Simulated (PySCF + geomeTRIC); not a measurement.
A geometry relaxed with B3LYP-D3(BJ)/def2-TZVP run with PySCF + geomeTRIC, charge 0, multiplicity 1:

```xyz
3

S      0.0079     0.6186     0.0000
H      0.9662    -0.3217     0.0000
H     -0.9741    -0.2969     0.0000
```

Task: Write the SMILES and the bond lengths and angles.

Result: `S`
Bonded distances (Å): S1–H2 1.343, S1–H3 1.343. Bond angles (°): H2–S1–H3 92.5.
